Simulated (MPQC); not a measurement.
# CH2BN (SMILES [H]B([H])C#N) at 3 levels

We compute a comparison of 3 runs (HF/def2-SVP, PBE0/def2-SVP, B3LYP/def2-SVPD) of CH2BN. 

The calculation is run with MPQC 2.3.1.

## (1) Starting point

CH2BN has 5 atoms, charge 0, and is taken as a singlet. As SMILES, `[H]B([H])C#N`. The shape is that of a GFN2-xTB optimisation.

Bond lengths: B1–C4 1.511 Å, C4–N5 1.149 Å, B1–H2 1.166 Å, B1–H3 1.166 Å. Angles: B1–C4–N5 180.0°, H2–B1–C4 118.9°, H3–B1–C4 118.9°, H2–B1–H3 122.2°.

## (2) Energy and forces at HF/def2-SVP (run 1)

Input file input.in:

```
molecule<Molecule>: (
    symmetry = c1
    unit = angstrom
    { atoms geometry } = {
        B  [ 0.303740       0.527560       0.008500 ]
        H  [ 1.468860       0.505990       0.058320 ]
        H  [ -0.298270       1.526000      -0.026970 ]
        C  [ -0.450670      -0.781610      -0.012050 ]
        N  [ -1.023660      -1.777940      -0.027800 ]
    }
)
basis<GaussianBasisSet>: (
    name = "def2-SVP"
    molecule = $:molecule
    basisdir = "."
    puream = yes
)
mpqc: (
    checkpoint = no
    savestate = no
    restart = no
    do_energy = yes
    do_gradient = yes
    optimize = no
    mole<CLHF>: (
        molecule = $:molecule
        basis = $:basis
        total_charge = 0
        memory = 1000000000
        print_evals = yes
        print_npa = yes
        maxiter = 120
        value_accuracy = 1e-08
        guess_wavefunction<CLHF>: (
            molecule = $:molecule
            total_charge = 0
            memory = 1000000000
            value_accuracy = 1e-3
            basis<GaussianBasisSet>: (
                name = "MINI (Huzinaga)"
                molecule = $:molecule
            )
        )
    )
)
```

The basis set def2-SVP is read from a file made from the Basis Set Exchange's data (not shown).

Run with:

```console
mpqc input.in > input.out
```

What it wrote:

```text
MPQC: Massively Parallel Quantum Chemistry
[...]
      CLSCF::init: total charge = 0
[...]
      nbasis = 17
[...]
      iter     1 energy = -116.9887070689 delta = 3.96963e-01
[...]
  LUMO is    11   A =   0.019247
  total scf energy = -118.0481221600
[...]
Value of the MolecularEnergy: -118.0481221600
  Gradient of the MolecularEnergy:
      1   -0.0057250284
      2   -0.0100262084
      3   -0.0000864320
      4   -0.0137137927
      5   -0.0000442531
      6   -0.0006131607
      7    0.0068174218
      8   -0.0118779764
      9    0.0003776056
     10    0.0287770026
     11    0.0501066403
     12    0.0007664703
[...]
      symmetry = c1
[...]
```

Wall time 2.4 s (1 thread of Arm Neoverse V1, shared host); peak memory 0.14 GiB.

## (3) Energy and gradient at PBE0/def2-SVP (run 2)

Input file job.in:

```
% emacs should use -*- KeyVal -*- mode
molecule<Molecule>: (
    symmetry = c1
    unit = angstrom
    { atoms geometry } = {
        B  [ 0.303740     0.527560     0.008500 ]
        H  [ 1.468860     0.505990     0.058320 ]
        H  [ -0.298270     1.526000    -0.026970 ]
        C  [ -0.450670    -0.781610    -0.012050 ]
        N  [ -1.023660    -1.777940    -0.027800 ]
    }
)
basis<GaussianBasisSet>: (
    name = "def2-SVP"
    molecule = $:molecule
    basisdir = "."
    puream = yes
)
mpqc: (
    checkpoint = no
    savestate = no
    restart = no
    do_energy = yes
    do_gradient = yes
    optimize = no
    mole<CLKS>: (
        molecule = $:molecule
        basis = $:basis
        total_charge = 0
        memory = 1000000000
        print_evals = yes
        print_npa = yes
        maxiter = 120
        value_accuracy = 1e-08
        functional<SumDenFunctional>: (
            a0 = 0.25
            coefs = [ 0.75 1 ]
            funcs: [ <PBEXFunctional>: () <PBECFunctional>: () ]
        )
        integrator<RadialAngularIntegrator>: ( grid = xfine )
        guess_wavefunction<ExtendedHuckelWfn>: (
            molecule = $:molecule
            total_charge = 0
            multiplicity = 1
            basis<GaussianBasisSet>: (
                name = "STO-3G"
                molecule = $:molecule
            )
        )
    )
)
```

The basis set def2-SVP is read from a file made from the Basis Set Exchange's data (not shown).

Run with:

```console
mpqc job.in > job.out
```

What it wrote:

```text
MPQC: Massively Parallel Quantum Chemistry
[...]
  CLSCF::init: total charge = 0
[...]
  nbasis = 52
[...]
  Integrated electron density error = 0.001086212279
  iter     1 energy = -101.2999820168 delta = 1.12633e-01
  Integrated electron density error = 0.000247729383
  iter     2 energy = -107.2452919321 delta = 2.23352e-01
[...]
  Integrated electron density error = 0.000000061443
  iter    17 energy = -118.6213564662 delta = 1.27714e-07
  Integrated electron density error = 0.000000061443
  iter    18 energy = -118.6213564662 delta = 5.14132e-08
  Integrated electron density error = 0.000000061443
  iter    19 energy = -118.6213564662 delta = 2.02253e-08
[...]
  LUMO is    11   A =  -0.119415
  total scf energy = -118.6213564662
[...]
  Integrated electron density error = 0.000000057262
  Total Gradient:
[...]
Value of the MolecularEnergy: -118.6213564662
  Gradient of the MolecularEnergy:
      1    0.0036061634
      2    0.0061688484
      3    0.0001532000
      4   -0.0186225389
      5   -0.0000648053
      6   -0.0008181299
      7    0.0092559333
      8   -0.0161403519
      9    0.0005272929
     10   -0.0102848299
     11   -0.0178020376
     12   -0.0003028970
[...]
        symmetry = c1
[...]
```

It took 22 s on 1 thread of Arm Neoverse V1, shared host; peak memory 0.18 GiB.

## (4) Energy and gradient at B3LYP/def2-SVPD (run 3)

Input file run.in:

```
% emacs should use -*- KeyVal -*- mode
molecule<Molecule>: (
  symmetry = c1
  unit = bohr
  { atoms geometry } = {
    B  [ 0.57398541     0.99694391     0.01606267 ]
    H  [ 2.77574312     0.95618252     0.11020883 ]
    H  [ -0.56364861     2.88372207    -0.05096591 ]
    C  [ -0.85164287    -1.47702884    -0.02277120 ]
    N  [ -1.93443704    -3.35981967    -0.05253439 ]
  }
)
basis<GaussianBasisSet>: (
  name = "def2-SVPD"
  molecule = $:molecule
  basisdir = "."
  puream = yes
)
mpqc: (
  checkpoint = no
  savestate = no
  restart = no
  do_energy = yes
  do_gradient = yes
  optimize = no
  mole<CLKS>: (
    molecule = $:molecule
    basis = $:basis
    total_charge = 0
    memory = 1000000000
    print_evals = yes
    print_npa = yes
    maxiter = 120
    value_accuracy = 1e-08
    functional<StdDenFunctional>: ( name = "B3LYP" )
    integrator<RadialAngularIntegrator>: ( grid = xfine )
    guess_wavefunction<CLHF>: (
      molecule = $:molecule
      total_charge = 0
      memory = 1000000000
      value_accuracy = 1e-3
      basis<GaussianBasisSet>: (
        name = "MINI (Huzinaga)"
        molecule = $:molecule
      )
    )
  )
)
```

The basis set def2-SVPD is read from a file made from the Basis Set Exchange's data (not shown).

Run with:

```console
mpqc -o run.out run.in
```

What it wrote:

```text
MPQC: Massively Parallel Quantum Chemistry
[...]
      CLSCF::init: total charge = 0
[...]
      nbasis = 17
[...]
      iter     1 energy = -116.9887071347 delta = 3.96963e-01
[...]
  Integrated electron density error = 0.000588090927
  iter     1 energy = -118.4136900468 delta = 8.28434e-02
  Integrated electron density error = 0.000047595559
  iter     2 energy = -118.7315650944 delta = 4.80238e-02
[...]
  Integrated electron density error = 0.000000061177
  iter    11 energy = -118.7884125132 delta = 2.26397e-07
  Integrated electron density error = 0.000000061177
  iter    12 energy = -118.7884125132 delta = 6.78264e-08
  Integrated electron density error = 0.000000061177
  iter    13 energy = -118.7884125132 delta = 1.34346e-08
[...]
  LUMO is    11   A =  -0.131994
  total scf energy = -118.7884125132
[...]
  Integrated electron density error = 0.000000062775
  Total Gradient:
[...]
Value of the MolecularEnergy: -118.7884125132
  Gradient of the MolecularEnergy:
      1    0.0025897989
      2    0.0044089789
      3    0.0001296952
      4   -0.0157693845
      5   -0.0003426330
      6   -0.0006948150
      7    0.0075880765
      8   -0.0138084693
      9    0.0004324116
     10   -0.0106456027
     11   -0.0184355354
     12   -0.0003133603
[...]
        symmetry = c1
[...]
```

It took 43 s on 1 thread of Arm Neoverse V1, shared host; peak memory 0.52 GiB.

## (5) Overview of the runs

| run | level | starting guess | integration grid | energy (Eh) | HOMO energy (eV) | LUMO energy (eV) | HOMO–LUMO gap (eV) | wall time |
| --- | --- | --- | --- | --- | --- | --- | --- | --- |
| 1 | HF/def2-SVP | MINI (Huzinaga) | – | -118.048122 | -12.96 | 0.52 | 13.49 | 2.4 s |
| 2 | PBE0/def2-SVP | huckel STO-3G | xfine | -118.621356 | -9.71 | -3.25 | 6.46 | 22 s |
| 3 | B3LYP/def2-SVPD | MINI (Huzinaga) | xfine | -118.788413 | -9.59 | -3.59 | 6.00 | 43 s |

## (6) Outcome

| quantity | value |
| --- | --- |
| run 3: total energy | -118.78841 Eh |
| run 3: HOMO energy | -9.59 eV |
| run 3: LUMO energy | -3.59 eV |
| run 3: HOMO–LUMO gap | 6.00 eV |
| run 3: largest force on an atom | 1.672 eV/Å |

The HOMO–LUMO gap runs from 6.00 eV (B3LYP/def2-SVPD) to 13.49 eV (HF/def2-SVP). The two ends differ in method and basis. Totals of different functionals can't be ranked against each other. All runs together took 67 s, the longest 43 s.
